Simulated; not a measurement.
One group Y is varied and pulled off as a radical: cubic cage (HSiO1.5)7(YSiO1.5). Gas-phase values, no solvent. Each species was relaxed from one start; no search for lower structures was made at this level. Strings in code marks are SMILES.

Quantity: electronic energy of homolysis of the Si–Y bond (relaxed doublet parts, no counterpoise, zero-point or spin–orbit term), in kcal/mol. In def2-SVP and cc-pVDZ the basis set superposition error makes bonds too strong.

Fragment left after the loss: cubic cage (HSiO1.5)7(SiO1.5), radical (neutral, multiplicity 2). Bound species: tert-butyl: cubic cage (HSiO1.5)7(tert-butylSiO1.5) (neutral, multiplicity 1), with this geometry (Å):

```xyz
40

Si     0.9799     0.0000     0.6933
Si    -1.2930     2.2532     0.6793
Si    -3.5498    -0.0002     0.6793
Si    -1.2928    -2.2534     0.6790
Si     0.9604     0.0002    -2.5073
Si    -1.2944     2.2554    -2.5098
Si    -3.5500     0.0000    -2.5103
Si    -1.2942    -2.2552    -2.5101
O      0.0628     1.3583     1.0057
O      0.0631    -1.3586     1.0054
O      1.4211     0.0003    -0.9158
O     -2.6549     1.3596     1.0058
O     -1.2956     2.7184    -0.9155
O     -2.6547    -1.3598     1.0057
O     -4.0125    -0.0001    -0.9157
O     -1.2955    -2.7184    -0.9158
O      0.0638     1.3590    -2.8386
O      0.0639    -1.3587    -2.8387
O     -2.6536     1.3588    -2.8370
O     -2.6534    -1.3587    -2.8372
H     -1.2954     3.4630     1.5333
H     -4.7588    -0.0003     1.5334
H     -1.2951    -3.4633     1.5329
H      2.1682     0.0003    -3.3642
H     -1.2952     3.4639    -3.3646
H     -4.7586     0.0000    -3.3651
H     -1.2949    -3.4636    -3.3651
C      2.5112     0.0000     1.7757
C      3.3313     1.2666     1.4613
C      3.3323    -1.2655     1.4598
C      2.0659    -0.0011     3.2513
H      4.2485     1.2955     2.0888
H      3.6466     1.2931     0.3984
H      2.7503     2.1885     1.6674
H      3.6478    -1.2905     0.3968
H      2.7521    -2.1882     1.6646
H      4.2495    -1.2945     2.0872
H      1.4599    -0.8981     3.4922
H      1.4591     0.8951     3.4933
H      2.9538    -0.0011     3.9202
```

Q: What is the computed electronic energy of homolysis of the Si–C bond (relaxed doublet parts, no counterpoise, zero-point or spin–orbit term) (PBE-D3(BJ)/def2-SVP)?

A: 90.3 kcal/mol.
